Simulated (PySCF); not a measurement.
Molecule: `InChI=1S/C4H11P/c1-3-5-4-2/h5H,3-4H2,1-2H3`.

Geometry:
| atom | x (Å) | y (Å) | z (Å) |
| --- | --- | --- | --- |
| C1 | 2.608 | 0.242 | -0.435 |
| C2 | 1.264 | -0.470 | -0.383 |
| P3 | 0.037 | 0.410 | 0.708 |
| C4 | -1.522 | -0.497 | 0.247 |
| C5 | -2.771 | 0.178 | 0.796 |
| H6 | 3.031 | 0.376 | 0.572 |
| H7 | 3.338 | -0.327 | -1.032 |
| H8 | 2.516 | 1.241 | -0.890 |
| H9 | 0.850 | -0.603 | -1.396 |
| H10 | 1.388 | -1.480 | 0.043 |
| H11 | -0.166 | 1.543 | -0.143 |
| H12 | -1.425 | -1.513 | 0.667 |
| H13 | -1.588 | -0.615 | -0.848 |
| H14 | -2.723 | 0.281 | 1.891 |
| H15 | -2.899 | 1.188 | 0.375 |
| H16 | -3.676 | -0.399 | 0.552 |

Geometry PBE0-D3(BJ)/def2-SVP throughout; GIAO in PySCF 2.14.0 with density-fitted response routines, gas phase, one conformer, non-relativistic; equivalent atoms averaged; basis pcSseg-1.

Q: How do the absolute shieldings σ depend on the functional? (ppm; last column core-seconds on 1 thread of an Arm Neoverse V1, shared host; the GGAs took longer than the global hybrids here, which isn't the general rule, and the cause wasn't traced)

A: 
```
functional           kind  C2/C4  C1/C5     P3    H11  H9/H10/H12/H13  H6/H7/H8/H14/H15/H16  core-s
        HF   Hartree–Fock  174.0  177.9  423.4  28.93           30.48                 30.53       6
       LDA            LDA  158.0  168.6  351.2  27.66           29.22                 29.68      15
       PBE            GGA  156.7  166.0  362.1  28.20           29.63                 30.03      18
      BLYP            GGA  150.2  160.6  335.7  28.47           29.80                 30.16      18
      BP86            GGA  156.6  165.6  360.4  28.25           29.71                 30.09      18
      OPBE            GGA  163.3  170.9  397.3  28.21           29.69                 30.09      19
       KT2            GGA  160.4  168.8  393.2  28.21           29.62                 29.99      18
       KT3            GGA  158.8  167.2  390.5  28.47           29.78                 30.14      19
     B97-D            GGA  155.2  164.2  361.4  28.48           29.84                 30.21      18
     B3LYP  global hybrid  156.4  165.2  356.2  28.52           29.92                 30.21      12
      PBE0  global hybrid  163.6  170.9  385.8  28.31           29.82                 30.12      12
  mPW1PW91  global hybrid  162.8  169.9  382.8  28.38           29.88                 30.18      12
```

Q: Which nucleus moves most, in ppm?

A: P3 (phosphorus bonded to 2 C, H): from 335.7 ppm with BLYP to 423.4 ppm with HF. The smallest spread is 0.86 ppm, at H6/H7/H8/H14/H15/H16. Proton shifts span only some 12 ppm, so a few tenths of a ppm matter as much there as several ppm in carbon.
